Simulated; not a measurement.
A run for the program: R-CAM-B3LYP/def2-TZVPPD on CH6Si (SMILES C[SiH3]). Files ending in .json are basis or fitting sets from the Basis Set Exchange.

Input:
```yaml
crystal:
  periodic: [false, false, false]
  atoms:
    - {symbol: C, position_ang: [-1.28045160, 0.33081196, 3.90957789]}
    - {symbol: Si, position_ang: [0.47073104, -0.06941330, 4.45226990]}
    - {symbol: H, position_ang: [-1.44304325, 1.40973956, 3.88471249]}
    - {symbol: H, position_ang: [-2.00571133, -0.10427655, 4.59972421]}
    - {symbol: H, position_ang: [-1.48842115, -0.06508484, 2.91448368]}
    - {symbol: H, position_ang: [1.46072269, 0.58616106, 3.56518112]}
    - {symbol: H, position_ang: [0.70768292, -1.53279992, 4.41614132]}
    - {symbol: H, position_ang: [0.70074178, 0.40729085, 5.83829014]}
basis:
  gaussian:
    orbitals: def2-TZVPPD.json
hamiltonian:
  xc: {name: CAM-B3LYP}
scf: {lower_state_search: off}
```

Output:

```
Functional definition: CAM-B3LYP
[...]
these checks for a lower state are left out or cut short: stability, starts, cluster_reference, orbital_swaps, neighbouring_geometries, increment
integrals: 0.09 GiB planned
843 factors; their error is unknown
integrals: 0.12 GiB planned
293 factors; integrals over basis functions are off by at most 2.0e-5 eV
mean field: 0.88 GiB planned
mean field evaluation 1: about -9009.0568 eV, gradient 4.1e1 eV
mean field evaluation 2: about -9009.4319 eV, gradient 3.7e1 eV
mean field evaluation 4: about -9012.7058 eV, gradient 3.3e-1 eV
mean field evaluation 8: about -9012.7034 eV, gradient 1.0e-2 eV
mean field -9012.70343867 eV, -331.2107423415 hartree, gradient 1.2e-6 eV, S^2 0.000000; 0 other end points of the search recorded, 0 dependent functions left out
reference -9012.70356003 eV, -331.2107468012 hartree; 13, 13 occupied and 174, 174 virtual orbitals, 843 factors
Total energy: -9012.70356003 eV, -331.2107468012 hartree
Checks for a lower state left out: stability, starts, cluster_reference, orbital_swaps, neighbouring_geometries, increment
```

The run converged.

Cost: around 2.1 core-seconds (rough).
